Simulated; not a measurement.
A nudged elastic band was laid between two geometries of AlClFH (4 atoms, charge 0, multiplicity 1).

Level of theory: RKS B3LYP-D4/6-31G*.

- movable images: 7
- climbing image: yes
- spring: 5.0 eV/Å²
- optimiser: quadratic models (default)
- start path: through a guess of the saddle point
- force threshold: 0.03 eV/Å
- iteration limit: 60
- end points: relaxed

First end point:

```xyz
4
Properties=species:S:1:pos:R:3
Al 0.353 0.000 0.339
H 0.067 0.000 1.879
Cl 2.310 0.000 -0.422
F -0.896 0.000 -0.736
```

Last end point:

```xyz
4
Properties=species:S:1:pos:R:3
Al -1.714 0.000 -0.420
H 2.277 0.000 1.995
Cl 1.628 0.000 0.881
F -0.356 0.000 -1.398
```

Problem. Which bonds break or form, and what moves?

Solution. Bonds broken: Al1–H2, Al1–Cl3. Bonds formed: H2–Cl3. AlClFH becomes AlF + ClH.

Problem. What energy profile does the band end with?

Solution. It converged. The highest image is number 3 of 0 to 8, 3.02 eV above the first end and 0.93 eV above the last; the last end lies 2.09 eV above the first. Neighbouring images differ by up to 1.4 eV, so the band resolves the path poorly. A vibrational analysis at the climbing image gives one clearly imaginary mode, 1033i cm⁻¹: a first-order saddle point. The orbitals stay closed-shell, which can raise the energy where a bond breaks towards radicals; this wasn't checked here.

```json
{"image": "0", "path coordinate (Å)": "0.00", "energy (eV)": "0.00", "Al1–H2 (Å)": "1.57", "Al1–Cl3 (Å)": "2.10", "H2–Cl3 (Å)": "3.21"}
{"image": "1", "path coordinate (Å)": "0.51", "energy (eV)": "0.43", "Al1–H2 (Å)": "1.55", "Al1–Cl3 (Å)": "2.10", "H2–Cl3 (Å)": "2.69"}
{"image": "2", "path coordinate (Å)": "1.02", "energy (eV)": "1.86", "Al1–H2 (Å)": "1.56", "Al1–Cl3 (Å)": "2.25", "H2–Cl3 (Å)": "2.15"}
{"image": "3", "path coordinate (Å)": "1.53", "energy (eV)": "3.02", "Al1–H2 (Å)": "1.70", "Al1–Cl3 (Å)": "2.57", "H2–Cl3 (Å)": "1.69"}
{"image": "4", "path coordinate (Å)": "2.11", "energy (eV)": "2.33", "Al1–H2 (Å)": "2.26", "Al1–Cl3 (Å)": "3.07", "H2–Cl3 (Å)": "1.33"}
{"image": "5", "path coordinate (Å)": "2.69", "energy (eV)": "2.16", "Al1–H2 (Å)": "2.97", "Al1–Cl3 (Å)": "3.54", "H2–Cl3 (Å)": "1.29"}
{"image": "6", "path coordinate (Å)": "3.27", "energy (eV)": "2.13", "Al1–H2 (Å)": "3.66", "Al1–Cl3 (Å)": "3.52", "H2–Cl3 (Å)": "1.29"}
{"image": "7", "path coordinate (Å)": "3.85", "energy (eV)": "2.11", "Al1–H2 (Å)": "4.12", "Al1–Cl3 (Å)": "3.45", "H2–Cl3 (Å)": "1.29"}
{"image": "8", "path coordinate (Å)": "4.43", "energy (eV)": "2.09", "Al1–H2 (Å)": "4.66", "Al1–Cl3 (Å)": "3.59", "H2–Cl3 (Å)": "1.29"}
```

Problem. What is the geometry of the highest image?

Solution. 
```xyz
4
Properties=species:S:1:pos:R:3
Al -0.353 0.000 0.455
H 1.039 0.000 1.436
Cl 2.203 0.000 0.209
F -1.055 0.000 -1.041
```

Run time: 3.2 min on 1 thread of Arm Neoverse V2, with other jobs on the host, peak memory 0.1 GiB.
